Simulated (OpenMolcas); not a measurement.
# BH3S (SMILES BS), step by step, part 2 of 3

OpenMolcas 26.06. Earlier steps stand in the parts before.

### 5 A single-point energy at SC-NEVPT2(2,2)/STO-3G (run 4)

File geom.xyz:

```xyz
5

B     -0.392100    -0.421000     0.088100
S      0.161700     1.236900    -0.154300
H     -1.562900    -0.556400     0.264200
H      0.367100    -1.337600     0.074200
H      1.476100     1.004400    -0.313600
```

File step4.input:

```
* BH3S NEVPT2
&GATEWAY
BasLib = $CurrDir
Coord = geom.xyz
Basis = STO-3G
Group = NoSym
&SEWARD
&RASSCF
FileOrb = $CurrDir/step2.RasOrb
Spin = 1
Nactel = 2 0 0
Inactive = 11
Ras2 = 2
OrbListing = Nothing
OrbAppear = Compact
&CASPT2
SC-NEVPT2
Frozen = 6
```

The basis set STO-3G is read from a file made from the Basis Set Exchange's data (not shown).

Launch:

```
export MOLCAS_MEM=1860
pymolcas step4.input > step4.log
```

What it wrote:

```text
--- Start Module: gateway ---

                                              &GATEWAY

                       available to each process: 1.9 GB of memory, 1 thread

 Basis Set     1 Label: B.STO-3G
 Basis set is read from library:.
 basistype.tbl is not found

 Basis Set     2 Label: S.STO-3G
 Basis set is read from library:.
 basistype.tbl is not found

 Basis Set     3 Label: H.STO-3G
 Basis set is read from library:.
 basistype.tbl is not found

++    Symmetry information:
      ---------------------

                    Character Table for C1

                             E
                    a        1  x, y, xy, Rz, z, xz, Ry, yz, Rx, I
--

++    Basis set information:
      ----------------------

      Basis set label: B.STO-3G.........

      Electronic valence basis set:
      ------------------
      Associated Effective Charge   5.000000 au
      Associated Actual Charge      5.000000 au
      Nuclear Model: Point charge

      Shell  nPrim  nBasis  Cartesian Spherical Contaminant
         s       6       2        X
         p       3       1        X

      Basis set label: S.STO-3G.........

      Electronic valence basis set:
      ------------------
      Associated Effective Charge  16.000000 au
      Associated Actual Charge     16.000000 au
      Nuclear Model: Point charge

      Shell  nPrim  nBasis  Cartesian Spherical Contaminant
         s       9       3        X
         p       6       2        X

      Basis set label: H.STO-3G.........

      Electronic valence basis set:
      ------------------
      Associated Effective Charge   1.000000 au
      Associated Actual Charge      1.000000 au
      Nuclear Model: Point charge

      Shell  nPrim  nBasis  Cartesian Spherical Contaminant
         s       3       1        X
--

++    Molecular structure info:
      -------------------------

                    ************************************************
                    **** Cartesian Coordinates / bohr, angstrom ****
                    ************************************************

     Center  Label                x              y              z                     x              y              z
        1      B1              -0.740962      -0.795575       0.166485             -0.392100      -0.421000       0.088100
        2      S2               0.305569       2.337402      -0.291585              0.161700       1.236900      -0.154300
        3      H3              -2.953453      -1.051444       0.499266             -1.562900      -0.556400       0.264200
        4      H4               0.693718      -2.527698       0.140218              0.367100      -1.337600       0.074200
        5      H5               2.789425       1.898041      -0.592618              1.476100       1.004400      -0.313600

                    ***************************************
                    *    InterNuclear Distances / bohr    *
                    ***************************************

               1 B1            2 S2            3 H3            4 H4            5 H5
    1 B1       0.000000
    2 S2       3.334756        0.000000
    3 H3       2.251961        4.767698        0.000000
    4 H4       2.249277        4.899624        3.950962        0.000000
    5 H5       4.505045        2.540315        6.547695        4.951383        0.000000

                    *******************************************
                    *    InterNuclear Distances / angstrom    *
                    *******************************************

               1 B1            2 S2            3 H3            4 H4            5 H5
    1 B1       0.000000
    2 S2       1.764677        0.000000
    3 H3       1.191687        2.522957        0.000000
    4 H4       1.190266        2.592769        2.090759        0.000000
    5 H5       2.383967        1.344277        3.464891        2.620159        0.000000

                    **************************************
                    *    Valence Bond Angles / degree    *
                    **************************************
                          Atom centers                 Phi
                      3 H3       1 B1       4 H4       122.74
--

            Nuclear Potential Energy             43.07054895 au

--- Stop Module: gateway /rc=_RC_ALL_IS_WELL_ ---

--- Start Module: seward ---

                                              &SEWARD

                       available to each process: 1.9 GB of memory, 1 thread

               SEWARD will generate:
                  Multipole Moment integrals up to order  2
                  Kinetic Energy integrals
                  Nuclear Attraction integrals (point charge)
                  One-Electron Hamiltonian integrals
                  Velocity integrals
                  Orbital angular momentum around (  0.0466   1.3972  -0.1618 )
                  Velocity quadrupole around (  0.0466   1.3972  -0.1618 )
                  Two-Electron Repulsion integrals

                   Integrals are discarded if absolute value <: 1.00E-14
                   Integral cutoff threshold is set to       <: 1.00E-16

            Nuclear Potential Energy             43.07054895 au

      Basis set specifications :
      Symmetry species         a
      Basis functions           17

--- Stop Module: seward /rc=_RC_ALL_IS_WELL_ ---

--- Start Module: rasscf ---

                                              &RASSCF

                       available to each process: 1.9 GB of memory, 1 thread

      Header of the ONEINT file:
      --------------------------

      OrdInt status: non-squared

      Cartesian coordinates in angstrom:
      -----------------------------------------------------
      No.  Label        X            Y            Z
      -----------------------------------------------------
       1   B1        -0.39210000  -0.42100000   0.08810000
       2   S2         0.16170000   1.23690000  -0.15430000
       3   H3        -1.56290000  -0.55640000   0.26420000
       4   H4         0.36710000  -1.33760000   0.07420000
       5   H5         1.47610000   1.00440000  -0.31360000
      -----------------------------------------------------
      Nuclear repulsion energy =   43.07054895

++    Wave function specifications:
      -----------------------------

      Number of closed shell electrons          22
      Number of electrons in active shells       2
      Max number of holes in RAS1 space          0
      Max nr of electrons in RAS3 space          0
      Number of inactive orbitals               11
      Number of active orbitals                  2
      Number of secondary orbitals               4
      Spin quantum number                      0.0
      State symmetry                             1
--

++    Orbital specifications:
      -----------------------

      Symmetry species                           1
                                                 a
      Frozen orbitals                            0
      Inactive orbitals                         11
      Active orbitals                            2
      RAS1 orbitals                              0
      RAS2 orbitals                              2
      RAS3 orbitals                              0
      Secondary orbitals                         4
      Deleted orbitals                           0
      Number of basis functions                 17
--

++    CI expansion specifications:
      ----------------------------

      Number of CSFs                             3
      Number of spin combinations                3
      Number of determinants                     4
      Number of root(s) required                 1
      Root chosen for geometry opt.              1
      CI root used                               1

      highest root included in the CI            1
      max. size of the explicit Hamiltonian      3
--

++    Optimization specifications:
      ----------------------------

      RASSCF algorithm: Conventional
      Maximum number of macro iterations       200
      Maximum number of SX iterations          100
      Threshold for RASSCF energy            1.000E-08
      Threshold for max MO rotation          1.000E-01
      Threshold for max BLB element          1.000E-04
      Level shift parameter                  5.000E-01
      Make Quasi-Newton update
--

      The MO-coefficients are taken from the file:
      step2.RasOrb
      Title: RASSCF average (pseudo-natural) orbitals

      Total molecular charge    0.00

      ************************************************************************************************************************
      *                                            Wave function control section                                             *
      ************************************************************************************************************************

                                         RASSCF iterations: Energy and convergence statistics
                                         ----------------------------------------------------

          iter iter root      energy       change     param      element    value   shift minimum  type update hh:mm:ss
 Nr of preliminary CI iterations:   1
        1   1    4    1  -419.30505694    0.00E+00   6.00E-03   11  15 1  5.44E-03*  0.00   0.00    SX    NO    0:00:00
        2   1    4    1  -419.30512837   -7.14E-05*  7.76E-03   11  15 1  1.66E-03*  0.00   0.00    SX    NO    0:00:00
        3   1    4    1  -419.30514105   -1.27E-05*  1.01E-02   11  15 1  8.77E-04*  0.00   0.00    SX    NO    0:00:00
        4   1    4    1  -419.30515380   -1.27E-05*  1.31E-02   12  15 1  4.63E-04*  0.00   0.00    SX    NO    0:00:00
        5   1    4    1  -419.30517319   -1.94E-05*  1.85E-02   12  15 1  5.73E-04*  0.00   2.50    LS   YES    0:00:00
        6   1    4    1  -419.30520854   -3.54E-05*  2.56E-02   12  15 1  7.21E-04*  0.00   2.50    LS   YES    0:00:00
        7   1    4    1  -419.30527224   -6.37E-05*  7.90E-02   12  15 1  9.11E-04*  0.00   2.50    QN   YES    0:00:00
        8   1    4    1  -419.30513317    1.39E-04*  6.58E-02   12  15 1  2.91E-04*  0.00  -0.50    LS   YES    0:00:00
        9   1    4    1  -419.30523694   -1.04E-04*  7.53E-02   12  15 1  8.15E-04*  0.00   2.50    LS   YES    0:00:00
       10   1    5    1  -419.30549693   -2.60E-04*  1.12E-01*  12  15 1  1.30E-03*  0.00   2.50    QN   YES    0:00:00
       11   1    4    1  -419.30516445    3.32E-04*  8.57E-02   12  15 1  5.26E-04*  0.00  -0.50    LS   YES    0:00:00
       12   1    5    1  -419.30539099   -2.27E-04*  9.15E-02   12  15 1  1.15E-03*  0.00   2.50    LS   YES    0:00:00
       13   1    5    1  -419.30582759   -4.37E-04*  1.44E-01*  11  15 1 -1.85E-03*  0.00   2.50    QN   YES    0:00:00
       14   1    4    1  -419.30522824    5.99E-04*  1.03E-01*  11  15 1 -1.21E-03*  0.00  -0.50    LS   YES    0:00:00
       15   1    5    1  -419.30560737   -3.79E-04*  1.04E-01*  11  15 1 -1.44E-03*  0.00   2.50    LS   YES    0:00:00
       16   1    6    1  -419.30620858   -6.01E-04* -1.77E-01*  11  15 1 -2.33E-03*  0.00   2.50    QN   YES    0:00:00
       17   1    5    1  -419.30530840    9.00E-04* -1.18E-01*  11  15 1 -2.06E-03*  0.00  -0.50    LS   YES    0:00:00
       18   1    5    1  -419.30584129   -5.33E-04* -1.14E-01*  11  15 1 -1.82E-03*  0.00   2.50    LS   YES    0:00:00
       19   1    6    1  -419.30657168   -7.30E-04* -2.13E-01*  11  15 1 -2.61E-03*  0.00   2.50    QN   YES    0:00:00
       20   1    5    1  -419.30537215    1.20E-03* -1.33E-01*  11  15 1 -3.02E-03*  0.00  -0.50    LS   YES    0:00:00
       21   1    6    1  -419.30603726   -6.65E-04* -1.23E-01*  11  15 1 -2.09E-03*  0.00   2.50    LS   YES    0:00:00
       22   1    6    1  -419.30685904   -8.22E-04* -2.47E-01*  11  15 1 -2.67E-03*  0.00   2.50    QN   YES    0:00:00
       23   1    5    1  -419.30540707    1.45E-03* -1.45E-01*  11  15 1 -4.02E-03*  0.00  -0.50    LS   YES    0:00:00
       24   1    6    1  -419.30616850   -7.61E-04* -1.31E-01*  11  15 1 -2.28E-03*  0.00   2.50    LS   YES    0:00:00
       25   1    6    1  -419.30704841   -8.80E-04* -2.70E-01*  11  15 1 -2.58E-03*  0.00   2.50    QN   YES    0:00:00
       26   1    6    1  -419.30543560    1.61E-03* -1.53E-01*  11  15 1 -4.94E-03*  0.00  -0.50    LS   YES    0:00:00
       27   1    6    1  -419.30625622   -8.21E-04* -1.36E-01*  11  15 1 -2.39E-03*  0.00   2.50    LS   YES    0:00:00
[... 160 lines of this table left out ...]
      188   1    7    1  -419.30585763    1.63E-03* -1.53E-01*  11  15 1 -6.34E-03*  0.00  -0.50    LS   YES    0:00:00
      189   1    7    1  -419.30668443   -8.27E-04* -1.32E-01*  11  15 1 -1.86E-03*  0.00   2.50    LS   YES    0:00:00
      190   1    6    1  -419.30749140   -8.07E-04* -2.82E-01*  11  15 1 -1.72E-03*  0.00   2.50    QN   YES    0:00:00
      191   1    7    1  -419.30585763    1.63E-03* -1.53E-01*  11  15 1 -6.34E-03*  0.00  -0.50    LS   YES    0:00:00
      192   1    7    1  -419.30668443   -8.27E-04* -1.32E-01*  11  15 1 -1.86E-03*  0.00   2.50    LS   YES    0:00:00
      193   1    6    1  -419.30749140   -8.07E-04* -2.82E-01*  11  15 1 -1.72E-03*  0.00   2.50    QN   YES    0:00:00
      194   1    7    1  -419.30585763    1.63E-03* -1.53E-01*  11  15 1 -6.34E-03*  0.00  -0.50    LS   YES    0:00:00
      195   1    7    1  -419.30668443   -8.27E-04* -1.32E-01*  11  15 1 -1.86E-03*  0.00   2.50    LS   YES    0:00:00
      196   1    6    1  -419.30749140   -8.07E-04* -2.82E-01*  11  15 1 -1.72E-03*  0.00   2.50    QN   YES    0:00:00
      197   1    7    1  -419.30585763    1.63E-03* -1.53E-01*  11  15 1 -6.34E-03*  0.00  -0.50    LS   YES    0:00:00
      198   1    7    1  -419.30668443   -8.27E-04* -1.32E-01*  11  15 1 -1.86E-03*  0.00   2.50    LS   YES    0:00:00
      199   1    6    1  -419.30749140   -8.07E-04* -2.82E-01*  11  15 1 -1.72E-03*  0.00   2.50    QN   YES    0:00:00
      200   1    7    1  -419.30585763    1.63E-03* -1.53E-01*  11  15 1 -6.34E-03*  0.00  -0.50    LS   YES    0:00:00
      No convergence after200 iterations
      201   1    7    1  -419.30668443   -8.27E-04* -1.53E-01*  11  15 1 -1.86E-03*  0.00  -0.50    LS   YES    0:00:00

      ************************************************************************************************************************
                                                      Wave function printout:
                       occupation of active orbitals, and spin coupling of open shells (u,d: Spin up or down)
      ************************************************************************************************************************

      Note: transformation to natural orbitals
      has been made, which may change the order of the CSFs.

      printout of CI-coefficients larger than  0.05 for root  1
      energy=    -419.306684
      conf/sym  11     Coeff  Weight
             1  20   0.99628 0.99258
             3  02  -0.08613 0.00742

      Natural orbitals and occupation numbers for root  1
      sym 1:   1.985162   0.014838

      ************************************************************************************************************************
      *                                                    Final results                                                     *
      ************************************************************************************************************************

++    Final optimization conditions:
      ------------------------------

      Average CI energy                            -419.30668443
      RASSCF energy for state  1                   -419.30668443
      Super-CI energy                                -0.00017985
      RASSCF energy change                           -0.00082680
      Max change in MO coefficients              -1.554E-01
      Max non-diagonal density matrix element    -1.527E-01
      Maximum BLB matrix element                 -1.859E-03
      (orbital pair  11,  15 in symmetry   1)
      Norm of electronic gradient            6.009E-03
--

      Final state energy(ies):
      ------------------------

::    RASSCF root number  1 Total energy:   -419.30668443
      Von Neumann Entropy (Root   1) =  0.06315

      Mulliken population analysis for root number:  1
      -----------------------------------------------

++    Molecular charges:
      ------------------

      Mulliken charges per centre
      ---------------------------

                B1      S2      H3      H4      H5
      Total    4.9500 15.8948  1.0687  1.0700  1.0166

      N-E      0.0500  0.1052 -0.0687 -0.0700 -0.0166

      Total electronic charge=   24.000000

      Total            charge=   -0.000000
--

      Expectation values of various properties for root number:  1
      -----------------------------------------------------------

++    Molecular properties:
      ---------------------

      Charge (e):
                      =   -0.0000
      Dipole Moment (debye):
      Origin of the operator (angstrom)=    0.0247    0.7394   -0.0856
                   X=  1.0193E+00               Y=  2.8537E-01               Z= -1.5189E-01           Total=  1.0693E+00
      Quadrupole Moment (debye*angstrom):
      Origin of the operator (angstrom)=    0.0247    0.7394   -0.0856
                  XX= -1.8093E+01              XY= -9.9463E-02              XZ=  4.3743E-02              YY= -2.0796E+01
                  YZ=  3.0929E-01              ZZ= -1.7884E+01
      In traceless form (debye*angstrom)
                  XX=  1.2474E+00              XY= -1.4919E-01              XZ=  6.5614E-02              YY= -2.8080E+00
                  YZ=  4.6394E-01              ZZ=  1.5606E+00
--

      Average orbitals are written to the RASORB file
      Natural orbitals for root   1 are written to the RASORB.1 file
      Spin density orbitals for root   1 are written to the SPDORB.1 file

--- Stop Module: rasscf /rc=_RC_NOT_CONVERGED_ ---
--- Module rasscf spent 4 seconds ---

.#######################.
.# Convergence problem #.
.#######################.

    Timing: Wall=4.85 User=3.85 System=0.97
```

Wall time 5.1 s (1 thread of Arm Neoverse V2, shared host); peak memory 0.37 GiB.

The iterations ended before the threshold was met.

(Continued in part 3 of 3.)
